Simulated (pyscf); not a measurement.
F–Mo(F)(F)(F)(F)–F (SMILES [F][Mo]([F])([F])([F])([F])[F]) + H₂ (SMILES [H][H]) → HF (SMILES F) + F–MoH(F)(F)(F)–F (SMILES [F][MoH]([F])([F])([F])[F]), a four-centre exchange (singlet surface; F–Mo, H–H broken, F–H, H–Mo formed). Structures and frequencies: ωB97X-D3(BJ)/def2-SVP in PySCF. Energies in kJ/mol from the separated reactants.

Small-basis levels: PySCF, no dispersion term, spherical d functions. 

Quick HF/6-31G*+LANL2DZ single points give ΔE‡ = 261.3 kJ/mol and ΔE = +61.3 kJ/mol. What does ωB97M-D3(BJ)/def2-TZVP give, and how far is the quick result from it?

ωB97M-D3(BJ)/def2-TZVP gives ΔE‡ = 167.5 kJ/mol and ΔE = +89.0 kJ/mol. HF/6-31G*+LANL2DZ lies 93.8 kJ/mol over it in the barrier and 27.7 kJ/mol under it in the reaction energy, so on this step it does not hold to within 12.6 kJ/mol. ωB97M-D3(BJ)/def2-TZVP has limits of its own. At the saddle there is also a short H–Mo contact that neither side keeps. This is the saddle that the search found; another between the same sides may lie lower. In the def2 sets elements past Kr carry core potentials, without spin-orbit coupling.
